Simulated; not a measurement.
in.yaml

```yaml
crystal:
  periodic: [false, false, false]
  atoms:
    - {symbol: Se, position_ang: [0.000000, 0.000000, 0.000000]}
    - {symbol: Br, position_ang: [0.000000, 0.000000, 2.164600]}
basis:
  gaussian: {orbitals: cc-pVDZ}
total_charge: 1
correlation: {active_space: {window: {electrons: 2, orbitals: 2}, states: [{multiplicity: 1, irrep: T2g, weights: [1]}]}}
scf: {lower_state_search: off}
```

```sh
$ dft run in.yaml --threads 1 --pin off --events-out ev --progress --plain --max-ram 2393MiB
```

(1) One thing in this input was set wrong on purpose, beside settings that are merely unusual. What is the gravest fault, and what does the program do?

Results:

(1) Irrep not in the group. How the run ends: stopped by an error.
```
these checks for a lower state are left out or cut short: stability, starts, cluster_reference, orbital_swaps, neighbouring_geometries, increment
1044 factors; integrals over basis functions are off by at most 1.1e-7 eV
mean field evaluation 1: about -135289.3109 eV, gradient 1.2e1 eV
mean field evaluation 2: about -135289.4626 eV, gradient 1.3e1 eV
mean field evaluation 4: about -135290.0105 eV, gradient 1.3e0 eV
mean field evaluation 8: about -135290.0240 eV, gradient 2.1e-3 eV
mean field -135290.02396978 eV, -4971.8166780177 hartree, gradient 1.7e-6 eV, S^2 0.000000; 0 other end points of the search recorded, 0 dependent functions left out
reference -135290.02396978 eV, -4971.8166780177 hartree; 34, 34 occupied and 20, 20 virtual orbitals, 1044 factors
Error: the irrep T2g is not accepted for these orbitals, which take none, since they aren't labelled by the whole subgroup of D2h that is used for the molecule
```

Cost: the run behind this (2 atoms in its input) lasted 1.5 s of wall time on one thread of Arm Neoverse V1. The host was shared, so the time is rough. The program was a development build.
